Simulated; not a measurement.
Input for the program: R-CCSD(T)/aug-cc-pVDZ on NH3 (SMILES N) with ghost functions, monomers drawn apart or pushed together.

Input:
```yaml
crystal:
  periodic: [false, false, false]
  atoms:
    - {symbol: N, position_ang: [-0.07682120, -0.11839229, -0.35457497]}
    - {symbol: H, position_ang: [0.88079986, 0.15030491, -0.54933606]}
    - {symbol: H, position_ang: [-0.65972011, 0.69039443, -0.53695089]}
    - {symbol: H, position_ang: [-0.13922695, -0.31914769, 0.63667078]}
basis:
  gaussian:
    orbitals: aug-cc-pVDZ
    ghost_atoms:
      - {symbol: N, position_ang: [-0.00854223, -0.05031668, 4.74727636]}
      - {symbol: N, position_ang: [-0.06695538, -0.18863978, 3.66699249]}
magnetization: {spin_polarized: false}
correlation: {method: ccsd_t, electrons: outside_noble_gas}
scf: {lower_state_search: off}
```

It printed:

```
WARN dft: RAYON_NUM_THREADS=1 ignored (pool sized by the plan → 1); use --threads N
Functional definition: HF
these checks for a lower state are left out or cut short: stability, starts, cluster_reference, orbital_swaps, neighbouring_geometries, increment
integrals: 0.09 GiB planned
732 factors; integrals over basis functions are off by at most 8.6e-4 eV
mean field: 0.12 GiB planned
mean field evaluation 1: about -1527.4367 eV, gradient 3.1e1 eV
mean field evaluation 2: about -1527.4364 eV, gradient 3.1e1 eV
mean field evaluation 4: about -1529.4147 eV, gradient 1.6e0 eV
mean field evaluation 8: about -1529.4264 eV, gradient 6.5e-4 eV
mean field -1529.42639012 eV, -56.2053831544 hartree, gradient 2.6e-6 eV, S^2 0.000000; 0 other end points of the search recorded, 0 dependent functions left out
1 core orbitals not correlated
reference -1529.42639012 eV, -56.2053831544 hartree; 4, 4 occupied and 91, 91 virtual orbitals, 732 factors
second order -5.42914068 eV of doubles, -0.00000000 eV of singles
coupled cluster: 0.31 GiB planned
cycle   1  -5.68740307 eV  change   -2.6e-1 eV  update   4.4e-2
cycle   2  -5.81303579 eV  change   -1.3e-1 eV  update   1.3e-2
cycle   3  -5.83844233 eV  change   -2.5e-2 eV  update   5.4e-3
cycle   4  -5.83770717 eV  change    7.4e-4 eV  update   1.3e-3
cycle   5  -5.83764459 eV  change    6.3e-5 eV  update   4.9e-4
cycle   6  -5.83766219 eV  change   -1.8e-5 eV  update   1.5e-4
cycle   7  -5.83762393 eV  change    3.8e-5 eV  update   6.5e-5
cycle   8  -5.83761110 eV  change    1.3e-5 eV  update   2.7e-5
cycle   9  -5.83761060 eV  change    5.0e-7 eV  update   1.1e-5
cycle  10  -5.83760967 eV  change    9.3e-7 eV  update   3.9e-6
perturbative correction -0.14898571 eV, -0.0054751240 hartree
Total energy: -1535.41298550 eV, -56.4253864769 hartree
Checks for a lower state left out: stability, starts, cluster_reference, orbital_swaps, neighbouring_geometries, increment
```

Self-consistency was reached.

Cost: about 3 core-seconds (a rough figure).
